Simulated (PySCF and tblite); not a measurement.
5 constitutional isomers of C₄H₈O:

```
isomer                                SMILES
     A   [OH:1][CH2:2][CH:3]1[CH2:4][CH2:5]1
     B     [CH2:1]=[CH:2][O:3][CH2:4][CH3:5]
     C  [CH3:1][CH2:2][C@@H:3]1[CH2:4][O:5]1
     D  [CH3:1][C@H:2]1[O:3][C@@H:4]1[CH3:5]
     E   [CH2:1]1[CH2:2][CH2:3][O:4][CH2:5]1
```

Computed spectrum of one of them (conformer average at 298.15 K; GFN1-xTB geometries, energies B97-D/def2-SVP (IEF-PCM, methanol) (D3(BJ) added where defined), GIAO shieldings X3LYP/pcSseg-1 (IEF-PCM, methanol); references on GFN2-xTB geometries), in ppm: ¹H (against TMS): 3.94 (2H), 1.12 (1H), 0.59 (2H), 0.34 (2H). ¹³C (against TMS): 75.2 (1C), 18.7 (1C), 3.8 (2C). Of the H, only those on carbon are given.

Problem. Which isomer is it?

Solution. A. It shows 3 carbon signals, which only A gives by symmetry. Assigned: ¹H (against TMS): 3.94 (H2, 2H), 1.12 (H3, 1H), 0.59 (H4a/H5a, 2H), 0.34 (H4b/H5b, 2H). ¹³C (against TMS): 75.2 (C2), 18.7 (C3), 3.8 (C4/C5). For comparison, at another level (GFN2-xTB geometries, energies TPSS/def2-TZVP (IEF-PCM, dichloromethane) (D3(BJ) added where defined), GIAO shieldings PBE0/pcSseg-1 (IEF-PCM, dichloromethane)) the isomers give: A: ¹H (against TMS): 3.73 (H2, 2H), 1.04 (H3, 1H), 0.52 (H4a/H5a, 2H), 0.17 (H4b/H5b, 2H). ¹³C (against TMS): 73.5 (C2), 17.4 (C3), 4.0 (C4/C5). H not on carbon is left out. B: ¹H (against TMS): 6.84 (H2, 1H), 4.27 (H1a, 1H), 4.26 (H1b, 1H), 3.88 (H4, 2H), 1.41 (H5, 3H). ¹³C (against TMS): 161.8 (C2), 88.6 (C1), 67.0 (C4), 17.5 (C5). C: ¹H (against TMS): 2.73 (H3, 1H), 2.65 (H4a, 1H), 2.35 (H4b, 1H), 1.61 (H2a, 1H), 1.47 (H2b, 1H), 1.08 (H1, 3H). ¹³C (against TMS): 52.3 (C3), 44.3 (C4), 30.9 (C2), 12.4 (C1). D: ¹H (against TMS): 2.48 (H2/H4, 2H), 1.32 (H1/H5, 6H). ¹³C (against TMS): 53.5 (C2/C4), 20.3 (C1/C5). E: ¹H (against TMS): 4.09 (H3/H5, 4H), 1.90 (H1/H2, 4H). ¹³C (against TMS): 73.4 (C3/C5), 30.6 (C1/C2).

H on N, O and S are left out: they exchange, and hydrogen bonds move them by several ppm. Shifts are unscaled: against experiment ¹³C can be off by 15 ppm or more and ¹H by 0.8 ppm. A nearly planar conformer is counted with its mirror image, so its weight may be doubled.

Time and hardware: the run behind this (13 atoms in its input) took 4.6 min of wall time on one thread of AMD EPYC 9R45, with a peak memory of 0.88 GiB. The host was shared with other jobs, which can slow a run.
